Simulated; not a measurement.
**Zinc-blende BAs: surface energy of the (110) face (lowest termination tried) by level of theory**

No measured value is used here.

```csv
level (code),value (J/m²)
PBE,1.46
PBEsol,1.69
r²SCAN,___
HSE06,1.64
```

**Question.** Complete the blanks.

**Answer.** 
- r²SCAN, value (J/m²): 1.59

Computed faces are unreconstructed. Values are at the level's own equilibrium cell; HSE06 at the r²SCAN cell. The program's density-functional and Hartree–Fock values are scalar-relativistic unless marked +SOC, with PAW data made under PBE.
